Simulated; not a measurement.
Saddle point of C₄H₇N, singlet (C₄H₇N (C=CC(C)=N) → C₄H₇N (C=CC(=C)N); bonds formed: H1–N6; bonds broken: H1–C2), PBE0-D4/def2-TZVP structure:

| atom | x (Å) | y (Å) | z (Å) |
| --- | --- | --- | --- |
| H1 | -0.7286 | -1.8329 | -0.8881 |
| C2 | 0.5699 | -1.3814 | -0.2340 |
| C3 | -0.3823 | -0.3069 | -0.2279 |
| C4 | -0.3234 | 1.0095 | 0.3890 |
| C5 | 0.7800 | 1.4702 | 0.9718 |
| N6 | -1.4294 | -0.7614 | -0.8878 |
| H7 | 1.0827 | -1.4597 | -1.1923 |
| H8 | 1.2252 | -1.5530 | 0.6170 |
| H9 | -1.2313 | 1.6071 | 0.3836 |
| H10 | 0.8054 | 2.4389 | 1.4568 |
| H11 | 1.6883 | 0.8774 | 0.9759 |
| H12 | -2.0565 | -0.1079 | -1.3639 |

Energies are electronic, without zero-point energy. Barriers and step energies count from the start structure reached by relaxing down the imaginary mode; all methods use the PBE0-D4 structures, on which another method's saddle can fall below an end. Program: an electronic-structure code. Basis: def2-TZVPP, with def2-QZVPP for the basis limit. Cores are frozen in the correlated methods. B3LYP uses VWN-RPA correlation. Extrapolation: Hartree–Fock as exp(−7.88 √X), correlation as X^−2.97.

| method | barrier (kcal/mol) | step energy (kcal/mol) |
| --- | --- | --- |
| SPW92 | ? | 2.03 |
| PBE-D4 | 57.40 | 4.32 |
| BLYP-D4 | 60.69 | 4.78 |
| r2SCAN-D4 | 61.81 | 4.59 |
| B97M-V | 65.26 | 5.80 |
| PBE0-D4 | 62.68 | 4.16 |
| B3LYP-D4 | 64.65 | 4.48 |
| r2SCAN0-D4 | 65.26 | 4.24 |
| BHLYP-D4 | 70.92 | 4.53 |
| CAM-B3LYP-D4 | 66.45 | 4.34 |
| wB97X-V | ? | 5.43 |
| wB97M-V | 65.62 | 4.68 |
| B2PLYP | 65.62 | 5.10 |
| PBE-QIDH | 66.01 | 4.70 |
| RPA on PBE | 66.97 | 7.15 |
| HF | ? | 5.92 |
| MP2 | 65.27 | 5.25 |
| CCSD | 70.46 | 5.95 |
| CCSD(T) | 67.47 | 6.12 |

(1) Fill in the withheld barriers. (An estimate is asked for; the value comes from the calculation.)

No T1 diagnostic of these runs exceeds 0.017. The restricted Hartree–Fock reference is unstable towards an unrestricted one at one or more of these structures.

Answers

(1) Computed: HF 81.34; SPW92 52.31; wB97X-V 67.39 kcal/mol. Each is the energy of the saddle less that of the start structure, by the same method.

For comparison, the barrier by CCSD(T) at an estimated basis limit (MP2 extrapolated from triple and quadruple zeta, plus CCSD(T) − MP2 in triple zeta) is 66.76 kcal/mol.

For scale, one of the runs: CCSD(T)/def2-TZVPP, 253 basis functions (an equivalent command: `dft run in.yaml --threads 4`). The run took 2.6 min on 4 CPU threads (shared host), with 5.9 GiB of host memory at its peak.
